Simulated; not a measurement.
An input meant for C₆ (charge 0, singlet).

```yaml
crystal:
  periodic: [false, false, false]
  atoms:
    - {symbol: C, position_ang: [-0.561302, 1.364292, -0.009323]}
    - {symbol: C, position_ang: [-1.082587, 0.145643, 0.031214]}
    - {symbol: C, position_ang: [0.415771, -1.010558, 0.006915]}
    - {symbol: C, position_ang: [1.461524, -0.196623, -0.042114]}
    - {symbol: C, position_ang: [-0.900219, -1.167666, 0.051409]}
    - {symbol: C, position_ang: [0.666813, 0.864912, -0.038101]}
basis:
  gaussian: {orbitals: def2-mTZVP, final_grid: {core_spheres: 1, valence_spheres: 1, degree: 3}}
magnetization: {spin_polarized: true, initial_magnetization: 0}
hamiltonian: {xc: {name: r2SCAN}}
scf: {lower_state_search: light}
output: {forces: true}
```

```sh
$ dft run in.yaml --threads 2 --pin off --events-out ev --progress --plain --max-ram 4352MiB
```

It prints (some lines left out):

```
Functional definition: r2SCAN
1104 factors; their error is unknown
mean field evaluation 1: about -6202.9913 eV, gradient 3.7e1 eV
mean field evaluation 2: about -6203.7892 eV, gradient 3.5e1 eV
mean field evaluation 4: about -6209.4815 eV, gradient 4.0e0 eV
mean field evaluation 8: about -6180.7270 eV, gradient 1.8e2 eV
mean field evaluation 16: about -6242.8448 eV, gradient 7.7e0 eV
mean field evaluation 32: about -6338.4271 eV, gradient 1.3e1 eV
mean field evaluation 64: about -6339.1020 eV, gradient 1.3e1 eV
a density is far from that of the atoms, so the factors are made again for it
1348 factors; integrals over basis functions are off by at most 4.0e-5 eV
mean field evaluation 96: about -5904.2448 eV, gradient 2.5e2 eV
mean field -6355.18662853 eV, -233.5488008984 hartree, gradient 1.8e-5 eV, S^2 1.002956; 0 other end points of the search recorded, 0 dependent functions left out
reference -6355.18671291 eV, -233.5488039990 hartree; 18, 18 occupied and 96, 96 virtual orbitals, 1348 factors
Total energy: -6355.18671291 eV, -233.5488039990 hartree
Atom 0 at    -0.561302     1.364292    -0.009323 Å, force    69.350171  -168.557131     1.159609 eV/Å
Atom 1 at    -1.082587     0.145643     0.031214 Å, force    50.298692    60.363391    -2.796361 eV/Å
Atom 2 at     0.415771    -1.010558     0.006915 Å, force   -64.164554   155.955023    -1.080606 eV/Å
Atom 3 at     1.461524    -0.196623    -0.042114 Å, force   -84.197675   -66.937559     3.976716 eV/Å
Atom 4 at    -0.900219    -1.167666     0.051409 Å, force   106.943829    11.653208    -3.576679 eV/Å
Atom 5 at     0.666813     0.864912    -0.038101 Å, force   -78.230463     7.523069     2.317321 eV/Å
Dipole moment:     0.063072    -0.153334     0.000914 e Å
```

(1) Something in this input is off. What?

## Answers

(1) The integration grid is far too coarse. Self-consistency was reached. The result belongs to that input, not to the species as meant. The unrestricted singlet has broken spin symmetry (⟨S²⟩ up to 1.00).

Cost: a run of the calculation behind this (6 atoms in its input) took 16 s of wall time on 2 threads of Arm Neoverse V1. The host was shared, so the time is rough. The program was a development build.
